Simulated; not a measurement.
Species: sulfur atom, S, charge 0, multiplicity 3.

Quantity: ionisation energy (to the quartet state of charge +1; each state is the SCF solution reached for its spin), in eV. Correlated levels leave the core frozen unless marked. Open shells are spin-unrestricted. No spin-orbit coupling. Non-relativistic. Basis-set limits of correlation are two-point, X^-3; Hartree-Fock from the larger set.

| level | program | ionisation energy (eV) |
|---|---|---|
| B3LYP/def2-TZVPD | unnamed code | 10.56 |
| B2PLYP/def2-TZVPD | unnamed code | (withheld) |
| SCS-MP2/def2-SVPD | unnamed code | 9.84 |
| SCS-MP2/aug-cc-pVTZ | unnamed code | 10.08 |
| CCSD/aug-cc-pVTZ | unnamed code | (withheld) |
| CCSD/def2-QZVPPD | unnamed code | 10.20 |
| CCSD(T)/CBS(aug-cc-pV(T+d)Z,aug-cc-pV(Q+d)Z) | unnamed code | 10.34 |

Question: Some entries are withheld; supply them.

Answer: 
- B2PLYP/def2-TZVPD, ionisation energy (eV): 10.31
- CCSD/aug-cc-pVTZ, ionisation energy (eV): 10.11

The program is an electronic-structure code.
